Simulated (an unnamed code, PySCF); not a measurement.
System: C3H4, net charge 0, singlet state. SMILES: C1=CC1
Geometry: optimised at B3LYP-D3(BJ)/def2-TZVP (unnamed code).

B3LYP/6-311+G** beside other levels, property by property. Terms: UHF or UKS for open shells; valence correlation only; no dispersion term unless named; spin-orbit terms left out; non-relativistic; 6-311+G** with 5d; atomisation electronic, to ground-state atoms; 6-31G* and kin with 6d, 5d where marked. Basis-set limits of correlation are two-point, X^-3; Hartree-Fock from the larger set. [CCSD(T)-MP2]/basis is that difference in the basis named. First-principles rows: single points at B3LYP-D3(BJ) geometries (unnamed code), with unscaled harmonic terms from B3LYP/6-31G* at its own minima, enthalpies of formation by atomisation with measured atoms. Anions need diffuse functions, which STO-3G, LANL2DZ, def2-SVP, cc-pVDZ and Pople sets without + lack.

Measured values: Active Thermochemical Tables 1.112 (ions: stationary electron), as tabulated in the package chemicals; NIST CCCBDB, as tabulated in the package chemicals; they hold spin-orbit and core effects, anharmonicity. Coupled cluster (unnamed code) is a level with limits of its own, used here on species with T1 under 0.025 (0.045 for open shells) and stable references: RI-MP2/CBS(aug-cc-pVTZ,aug-cc-pVQZ)+[CCSD(T)-MP2]/aug-cc-pVTZ.

```json
[
 {"property": "deprotonation enthalpy (C-H bond) at 298 K, to [C-]1=CC1 + H+ (kcal/mol)", "B3LYP/6-311+G** (unnamed code)": "385.3", "B3LYP/STO-3G (unnamed code)": "476.0", "B3LYP/6-31G* (unnamed code)": "403.2", "M06-2X/6-31G* (5d) (PySCF)": "400.0", "to compare with": "385.7 coupled cluster"},
 {"property": "enthalpy of formation at 298 K (kcal/mol)", "B3LYP/6-311+G** (unnamed code)": "75.8", "B3LYP/STO-3G (unnamed code)": "-35.9", "B3LYP/6-31G* (unnamed code)": "72.6", "M06-2X/6-31G* (5d) (PySCF)": "64.5", "to compare with": "67.9 measured"},
 {"property": "atomisation energy (kcal/mol)", "B3LYP/6-311+G** (unnamed code)": "673.8", "B3LYP/STO-3G (unnamed code)": "785.6", "B3LYP/6-31G* (unnamed code)": "677.0", "M06-2X/6-31G* (5d) (PySCF)": "685.1", "to compare with": "679.7 coupled cluster"},
 {"property": "size of the dipole moment (D)", "B3LYP/6-311+G** (unnamed code)": "0.46", "B3LYP/STO-3G (unnamed code)": "0.46", "B3LYP/6-31G* (unnamed code)": "0.52", "M06-2X/6-31G* (5d) (PySCF)": "0.53", "to compare with": "0.45 measured"}
]
```

As the rows show:
- deprotonation enthalpy (C-H bond) at 298 K, to [C-]1=CC1 + H+: B3LYP/6-311+G** lies 0.4 kcal/mol below coupled cluster.
- enthalpy of formation at 298 K: B3LYP/6-311+G** lies 7.9 kcal/mol above the measured value.
- atomisation energy: B3LYP/6-311+G** lies 5.9 kcal/mol below coupled cluster.
- size of the dipole moment: B3LYP/6-311+G** lies 0.01 D above the measured value.

The properties are those with a value to compare with, at most eight drawn at random. No case is left out for the size of its miss. Left out are saddle points of the reference geometry, anions that the best level run finds unbound, excited spin states, species near biochemistry, cases with under five habitual levels, runs that failed or whose electronic state is in doubt, and table entries that another table contradicts.
